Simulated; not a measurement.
PbS (rock salt, space group No. 225), plane-wave PAW PBE, all energies at zero smearing, with the estimated change up to a 700 eV cutoff added, with one set of potentials and settings (totals compare only within such a set). Cell of 2 atoms (1 Pb, 1 S): -12809.573 eV.

| element | reference phase | E (eV/atom) |
|---|---|---|
| Pb | Fm-3m, 1 atoms in the cell | -11906.4191 |
| S | Fddd, 32 atoms in the cell | -902.0599 |

Formation energy per atom, worked out: (-12809.573 − 1×(-11906.4191) − 1×(-902.0599))/2 = -0.547 eV/atom (-53 kJ per mol of atoms), at 0 K, without zero-point energy or fitted corrections.

Measured, for comparison: ΔH_f (eV/atom) -0.51 [room temperature; 298 K; as given in McBride, Gordon, Reno, NASA TM-4513 (1993)] against -0.55. The calculation is for a static lattice.

Symmetry was held in the PBE relaxation; of distortions, only those at the zone centre were tested. The references are the lowest solids computed at this level, not always the standard phases. Spin–orbit coupling is left out wherever it is not named.

Potentials: the later of the program's two PAW sets.
